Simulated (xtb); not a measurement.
**GFN2-xTB run of C3H5ClF (SMILES C[CH]C(F)Cl)**

Aim: the vertical ionisation energy of C3H5ClF at GFN2-xTB, from 2 runs. 

The results are computed with xtb 6.7.1.

15 further runs of the same task are left out: 15 set aside as unsound or not needed.

## (1) Starting point

C3H5ClF: 10 atoms, total charge 0, spin state doublet. As SMILES, `C[CH]C(F)Cl`. The shape is that of a GFN2-xTB optimisation. This is one conformer, not always the lowest.

Bond lengths: C1–C2 1.474 Å, C2–C3 1.429 Å, C3–F4 1.348 Å, C3–Cl5 1.935 Å, C1–H6 1.097 Å, C1–H7 1.089 Å, C1–H8 1.088 Å, C2–H9 1.076 Å, C3–H10 1.091 Å. Some angles: C1–C2–C3 122.1°, C2–C3–F4 115.1°, C2–C3–Cl5 108.4°, F4–C3–Cl5 104.1°, C1–C2–H9 119.6°, C3–C2–H9 116.9°, C2–C1–H6 110.2°, C2–C1–H7 111.0°, C2–C1–H8 110.9°, C2–C3–H10 116.9°.

## (2) Energy and forces at GFN2-xTB

Contents of in.coord:

```
$coord angs
    -1.1065400    -0.6987300     0.1656300  C
     0.2036900    -0.1596200     0.5710300  C
     1.0881500     0.4655900    -0.3611300  C
     0.9748200     0.0349200    -1.6332600  F
     0.6421700     2.3464100    -0.4589900  Cl
    -1.8666300     0.0912400     0.1978800  H
    -1.0739200    -1.0752100    -0.8552600  H
    -1.4296400    -1.4846000     0.8455400  H
     0.4242000    -0.0271100     1.6162800  H
     2.1436900     0.5071200    -0.0877200  H
$end
```

The run is started by

```bash
xtb --gfn2 --uhf 1 --json --grad -- in.coord > in.out
```

Output:

```text
* xtb version 6.7.1
[...]
          :  # basis functions                  31          :
[...]
          :  # electrons                        31          :
[...]
          :  Hamiltonian                  GFN2-xTB          :
[...]
          :  net charge                          0          :
          :  unpaired electrons                  1          :
[...]
   *** convergence criteria satisfied after 12 iterations ***
[...]
         ::                     SUMMARY                     ::
         :::::::::::::::::::::::::::::::::::::::::::::::::::::
         :: total energy             -18.179914207166 Eh    ::
         :: gradient norm              0.000615824265 Eh/a0 ::
         :: HOMO-LUMO gap              4.233405716177 eV    ::
         ::.................................................::
         :: SCC energy               -18.322001291210 Eh    ::
         :: -> isotropic ES            0.020015087248 Eh    ::
         :: -> anisotropic ES         -0.000982531961 Eh    ::
         :: -> anisotropic XC          0.001620370767 Eh    ::
         :: -> dispersion             -0.005194202340 Eh    ::
         :: repulsion energy           0.142087084043 Eh    ::
         :: add. restraining           0.000000000000 Eh    ::
         :: total charge              -0.000000000000 e     ::
         :::::::::::::::::::::::::::::::::::::::::::::::::::::
[...]
        16        1.0000           -0.3530468              -9.6069 (HOMO)
        17                         -0.1974720              -5.3735 (LUMO)
[...]
     #   Z          covCN         q      C6AA      α(0)
     1   6 C        3.753    -0.103    22.525     6.768
     2   6 C        2.909    -0.052    29.295     8.875
     3   6 C        3.548     0.207    18.206     6.240
     4   9 F        0.799    -0.203    11.267     3.965
     5  17 Cl       0.896    -0.225   106.225    15.768
     6   1 H        0.924     0.090     1.881     2.145
     7   1 H        0.925     0.078     2.004     2.214
     8   1 H        0.925     0.066     2.129     2.282
     9   1 H        0.926     0.063     2.166     2.301
    10   1 H        0.924     0.079     1.985     2.203
[...]
     #   Z sym  total        # sym  WBO       # sym  WBO       # sym  WBO
 ---------------------------------------------------------------------------
     1   6 C    3.993 --     2 C    1.110     7 H    0.970     8 H    0.968
                             6 H    0.916
     2   6 C    3.535 --     3 C    1.199     1 C    1.110     9 H    0.969
                             5 Cl   0.151
     3   6 C    3.889 --     2 C    1.199     4 F    0.982    10 H    0.952
                             5 Cl   0.731
     4   9 F    1.086 --     3 C    0.982
     5  17 Cl   0.960 --     3 C    0.731     2 C    0.151
     6   1 H    0.989 --     1 C    0.916
     7   1 H    0.994 --     1 C    0.970
     8   1 H    0.995 --     1 C    0.968
     9   1 H    0.996 --     2 C    0.969
    10   1 H    0.994 --     3 C    0.952
[...]
molecular dipole:
                 x           y           z       tot (Debye)
 q only:       -0.307      -0.930       0.785
   full:       -0.257      -0.706       0.810       2.808
molecular quadrupole (traceless):
[...]
          | TOTAL ENERGY              -18.179914207166 Eh   |
          | GRADIENT NORM               0.000615824265 Eh/α |
          | HOMO-LUMO GAP               4.233405716177 eV   |
           -------------------------------------------------
[...]
```

Standard error:

```text
normal termination of xtb
```

Run time: 0.025 s. Hardware: 1 thread of AMD EPYC 9R45 (Zen 5), shared host.

## (3) The singlet cation

Contents of .CHRG:

```
1
```

Contents of .UHF:

```
0
```

Contents of mol.coord:

```
$coord
     -2.091057545943     -1.320408335060      0.312995338022  c
      0.384918314325     -0.301638084013      1.079090308945  c
      2.056305482512      0.879837586365     -0.682436795386  c
      1.842142820808      0.065989236272     -3.086414090306  f
      1.213525425451      4.434072276083     -0.867365393942  cl
     -3.527419476010      0.172418611611      0.373939005541  h
     -2.029414679758     -2.031852426459     -1.616207165347  h
     -2.701628056810     -2.805487404619      1.597839027416  h
      0.801621822066     -0.051230475239      3.054326540710  h
      4.050986996099      0.958317912320     -0.165766775652  h
$end
```

The run is started by

```bash
xtb mol.coord --json --grad --gfn 2 --parallel 1 > mol.out
```

Output (excerpt; [...] marks lines left out):

```text
* xtb version 6.7.1
[...]
          :  # basis functions                  31          :
[...]
          :  # electrons                        30          :
[...]
          :  Hamiltonian                  GFN2-xTB          :
[...]
          :  net charge                          1          :
          :  unpaired electrons                  0          :
[...]
   *** convergence criteria satisfied after 15 iterations ***
[...]
         ::                     SUMMARY                     ::
         :::::::::::::::::::::::::::::::::::::::::::::::::::::
         :: total energy             -17.704444052130 Eh    ::
         :: gradient norm              0.074933177021 Eh/a0 ::
         :: HOMO-LUMO gap              1.040113115225 eV    ::
         ::.................................................::
         :: SCC energy               -17.846531136170 Eh    ::
         :: -> isotropic ES            0.124998771057 Eh    ::
         :: -> anisotropic ES         -0.020011598548 Eh    ::
         :: -> anisotropic XC         -0.004377245195 Eh    ::
         :: -> dispersion             -0.004386765360 Eh    ::
         :: repulsion energy           0.142087084040 Eh    ::
         :: add. restraining           0.000000000000 Eh    ::
         :: total charge               1.000000000018 e     ::
         :::::::::::::::::::::::::::::::::::::::::::::::::::::
[...]
        15        2.0000           -0.6348339             -17.2747 (HOMO)
        16                         -0.5966105             -16.2346 (LUMO)
[...]
molecular dipole:
                 x           y           z       tot (Debye)
 q only:       -0.312      -0.047       0.902
   full:       -0.218       0.651       0.862       2.801
molecular quadrupole (traceless):
[...]
          | TOTAL ENERGY              -17.704444052130 Eh   |
          | GRADIENT NORM               0.074933177021 Eh/α |
          | HOMO-LUMO GAP               1.040113115225 eV   |
           -------------------------------------------------
[...]
```

Standard error:

```text
normal termination of xtb
```

It took 0.025 s on 1 thread of AMD EPYC 9R45 (Zen 5), shared host.

## (4) Summary of results

At GFN2-xTB:

```
                                          quantity          value
                     doublet C3H5ClF: total energy   -18.17991 Eh
                    doublet C3H5ClF: dipole moment         2.81 D
      doublet C3H5ClF: HOMO energy (partly filled)       -9.61 eV
                      doublet C3H5ClF: LUMO energy       -5.37 eV
                doublet C3H5ClF: dispersion energy  -13.64 kJ/mol
         doublet C3H5ClF: largest force on an atom     0.016 eV/Å
   doublet C3H5ClF: mean polarisability (D4 model)     52.8 bohr³
                      singlet cation: total energy   -17.70444 Eh
                       singlet cation: HOMO energy      -17.27 eV
                       singlet cation: LUMO energy      -16.23 eV
                     singlet cation: HOMO–LUMO gap        1.04 eV
                 singlet cation: dispersion energy  -11.52 kJ/mol
          singlet cation: largest force on an atom     2.580 eV/Å
    singlet cation: mean polarisability (D4 model)     48.9 bohr³
vertical ionisation energy (to the singlet cation)      12.938 eV
```

In words: Removing an electron at fixed nuclei costs 12.94 eV (1248 kJ/mol). Only the singlet of the ionised species was computed; a triplet could lie lower. xTB total energies overstate such differences by several eV unless an empirical shift is taken off; none is applied here. Mulliken charges (singlet cation) run from -0.14 on F4 to +0.24 on H6.
